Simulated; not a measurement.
**Molecular dynamics of CH6NO2, charge +1**

Input:

```yaml
crystal:
  periodic: [false, false, false]
  atoms:
    - { symbol: "N", position_ang: [0.139402, -0.036855, -1.962933] }
    - { symbol: H, position_ang: [1.106132, 0.147066, -2.24545] }
    - { symbol: H, position_ang: [-0.141599, -0.953761, -2.319378] }
    - { symbol: H, position_ang: [-0.466027, 0.680754, -2.37014] }
    - { symbol: H, position_ang: [0.077676, -0.008717, -0.892957] }
    - { symbol: O, position_ang: [-0.042496, 0.15493, 2.895383] }
    - { symbol: C, position_ang: [-0.388485, -0.134274, 1.671319] }
    - { symbol: O, position_ang: [0.247214, 0.1933, 0.679491] }
    - { symbol: H, position_ang: [0.789996, 0.665291, 2.894569] }
    - { symbol: H, position_ang: [-1.321714, -0.707836, 1.650097] }
total_charge: 1
basis:
  gaussian: { orbitals: "6-31G*" }
hamiltonian:
  xc: pbe0
  dispersion: d4
md:
  timestep: 0.5
  n_steps: 300
  ensemble: nve
  temperature: 1000.0
  initial_velocities: maxwell_boltzmann
  seed: 210996
scf:
  lower_state_search: "off"
```

Command:

```bash
$ dft run input.yaml --threads 1 --pin off --max-ram 2048MiB --backend cpu --events-out ev --progress --plain --runs-dir out
```

It starts from a relaxed structure.

Output, in part (step lines, the closing report, with atoms numbered from 0):

```
md step     0: t =     0.00 fs  T =  1000.0 K  F+E_penalty+E_count = -6705.34066673 eV  E_kin = 1.034080 eV  conserved = -6704.30658674 eV  (15 SCF iters)
[... lines left out ...]
Total energy: -6704.85983078 eV, -246.3990540641 hartree
Atom 0 at     0.187255    -0.081166    -1.930800 Å, force     0.311703    -0.808442    -2.135105 eV/Å
Atom 1 at    -0.087176     0.780360    -2.432048 Å, force     0.422990     0.120337     0.895316 eV/Å
Atom 2 at     1.143848    -0.348572    -2.205129 Å, force    -0.336127    -0.001753    -0.634027 eV/Å
Atom 3 at    -0.494500    -0.778392    -2.283742 Å, force     0.576030    -0.059168     0.515312 eV/Å
Atom 4 at     0.271697    -0.080995    -0.902386 Å, force    -1.116500     0.839534     1.005158 eV/Å
Atom 5 at     0.028379    -0.029027     2.890324 Å, force     0.186282     1.130808    -1.780001 eV/Å
Atom 6 at    -0.488343     0.241314     1.646044 Å, force     1.774739    -1.323198     4.166150 eV/Å
Atom 7 at     0.190152     0.119839     0.675158 Å, force     0.886971     0.162460    -1.935404 eV/Å
Atom 8 at     1.029909    -0.015999     2.806550 Å, force    -1.349567    -0.372572     0.081548 eV/Å
Atom 9 at    -1.513631     0.492492     1.737231 Å, force    -1.356521     0.311993    -0.178948 eV/Å
Dipole moment:     0.102426    -0.031105    -1.814629 e Å
```

The steps, from the saved trajectory:

```json
{"time (fs)": "0.0", "T (K)": "1000", "potential energy less start (eV)": "0.000", "conserved less start (meV/atom)": "0.00"}
{"time (fs)": "5.0", "T (K)": "457", "potential energy less start (eV)": "0.566", "conserved less start (meV/atom)": "0.47"}
{"time (fs)": "10.0", "T (K)": "660", "potential energy less start (eV)": "0.354", "conserved less start (meV/atom)": "0.28"}
{"time (fs)": "15.0", "T (K)": "298", "potential energy less start (eV)": "0.732", "conserved less start (meV/atom)": "0.59"}
{"time (fs)": "20.0", "T (K)": "559", "potential energy less start (eV)": "0.462", "conserved less start (meV/atom)": "0.64"}
{"time (fs)": "25.0", "T (K)": "505", "potential energy less start (eV)": "0.518", "conserved less start (meV/atom)": "0.62"}
{"time (fs)": "30.0", "T (K)": "513", "potential energy less start (eV)": "0.510", "conserved less start (meV/atom)": "0.60"}
{"time (fs)": "35.0", "T (K)": "388", "potential energy less start (eV)": "0.640", "conserved less start (meV/atom)": "0.64"}
{"time (fs)": "40.0", "T (K)": "365", "potential energy less start (eV)": "0.662", "conserved less start (meV/atom)": "0.62"}
{"time (fs)": "45.0", "T (K)": "570", "potential energy less start (eV)": "0.451", "conserved less start (meV/atom)": "0.64"}
{"time (fs)": "50.0", "T (K)": "576", "potential energy less start (eV)": "0.445", "conserved less start (meV/atom)": "0.60"}
{"time (fs)": "55.0", "T (K)": "518", "potential energy less start (eV)": "0.504", "conserved less start (meV/atom)": "0.57"}
{"time (fs)": "60.0", "T (K)": "358", "potential energy less start (eV)": "0.670", "conserved less start (meV/atom)": "0.66"}
{"time (fs)": "65.0", "T (K)": "414", "potential energy less start (eV)": "0.612", "conserved less start (meV/atom)": "0.63"}
{"time (fs)": "70.0", "T (K)": "438", "potential energy less start (eV)": "0.588", "conserved less start (meV/atom)": "0.65"}
{"time (fs)": "75.0", "T (K)": "593", "potential energy less start (eV)": "0.426", "conserved less start (meV/atom)": "0.50"}
{"time (fs)": "80.0", "T (K)": "477", "potential energy less start (eV)": "0.546", "conserved less start (meV/atom)": "0.54"}
{"time (fs)": "85.0", "T (K)": "512", "potential energy less start (eV)": "0.508", "conserved less start (meV/atom)": "0.29"}
{"time (fs)": "90.0", "T (K)": "543", "potential energy less start (eV)": "0.476", "conserved less start (meV/atom)": "0.37"}
{"time (fs)": "95.0", "T (K)": "649", "potential energy less start (eV)": "0.366", "conserved less start (meV/atom)": "0.34"}
{"time (fs)": "100.0", "T (K)": "691", "potential energy less start (eV)": "0.322", "conserved less start (meV/atom)": "0.31"}
{"time (fs)": "105.0", "T (K)": "509", "potential energy less start (eV)": "0.513", "conserved less start (meV/atom)": "0.57"}
{"time (fs)": "110.0", "T (K)": "485", "potential energy less start (eV)": "0.538", "conserved less start (meV/atom)": "0.53"}
{"time (fs)": "115.0", "T (K)": "350", "potential energy less start (eV)": "0.679", "conserved less start (meV/atom)": "0.73"}
{"time (fs)": "120.0", "T (K)": "419", "potential energy less start (eV)": "0.608", "conserved less start (meV/atom)": "0.78"}
{"time (fs)": "125.0", "T (K)": "475", "potential energy less start (eV)": "0.550", "conserved less start (meV/atom)": "0.70"}
{"time (fs)": "130.0", "T (K)": "384", "potential energy less start (eV)": "0.644", "conserved less start (meV/atom)": "0.67"}
{"time (fs)": "135.0", "T (K)": "497", "potential energy less start (eV)": "0.526", "conserved less start (meV/atom)": "0.57"}
{"time (fs)": "140.0", "T (K)": "417", "potential energy less start (eV)": "0.609", "conserved less start (meV/atom)": "0.54"}
{"time (fs)": "145.0", "T (K)": "637", "potential energy less start (eV)": "0.379", "conserved less start (meV/atom)": "0.40"}
{"time (fs)": "150.0", "T (K)": "540", "potential energy less start (eV)": "0.481", "conserved less start (meV/atom)": "0.54"}
```

All steps were run. The conserved energy stayed within 0.87 meV per atom of its start (net change 0.54 meV per atom), so the integration is sound. The temperature averaged 0.50 of the 1000 K drawn at the start: a run that starts near a minimum puts about half its kinetic energy into the potential. A run of 0.15 ps of so small a system gives no equilibrium averages. Limits of this set-up: the dipole of an ion depends on the origin.

The same pairs are bonded in the first frame and the last. Pairs count as bonded within 1.25 times the sum of covalent radii (0.12 Å more for H–H).

Last frame:

```xyz
10
Properties=species:S:1:pos:R:3
N 0.187 -0.081 -1.931
H -0.087 0.780 -2.432
H 1.144 -0.349 -2.205
H -0.494 -0.778 -2.284
H 0.272 -0.081 -0.902
O 0.028 -0.029 2.890
C -0.488 0.241 1.646
O 0.190 0.120 0.675
H 1.030 -0.016 2.807
H -1.514 0.492 1.737
```

The run took 7.1 min on 1 thread of Arm Neoverse V2, on a shared host, peak memory 0.12 GiB.
